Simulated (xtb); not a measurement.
xtb input:

```bash
xtb mol.xyz --gfn 2 --sp --chrg 1 --uhf 0
```
mol.xyz:
```
3

C     -0.05316392    -0.04635286    -0.58158914
O     -0.06242287     0.00239196     0.58918395
H      0.81836650     0.25898153    -1.22393672
```

Task: Which total energy does the run end on?

Result: -6.07036 Eh (GFN2-xTB).

This state (charge 1, singlet) is run at the relaxed geometry of the species with charge 0 and multiplicity 2.
